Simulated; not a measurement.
in.yaml

```yaml
crystal:
  periodic: [false, false, false]
  atoms:
    - {symbol: Fe, position_ang: [0.000000, 0.000000, 0.000000]}
    - {symbol: N, position_ang: [0.000000, 0.000000, 1.608400]}
basis:
  gaussian: {orbitals: def2-SVPD}
total_charge: 1
correlation: {method: sc_nevpt2, electrons: outside_noble_gas, active_space: {window: {electrons: 8, orbitals: 8}}}
accuracy: high
scf: {lower_state_search: light}
magnetization: {spin_polarized: true, initial_magnetization: 6}
```

```sh
$ dft run in.yaml --threads 1 --pin off --events-out ev --progress --plain --max-ram 2393MiB
```

(1) How does this run end?

Answers

(1) Refused. The input was made wrong on purpose (active space on unrestricted orbitals), so the run isn't a sound calculation of what was asked.
```
Error: invalid value for `correlation.active_space`: it starts from restricted Hartree–Fock orbitals; set hamiltonian.xc: hf without magnetization.spin_polarized
```

Timing: the calculation behind this (2 atoms in its input) lasted 0.03 s of wall time on one thread of AMD EPYC 7B13. The host was shared, and the program was a development build.
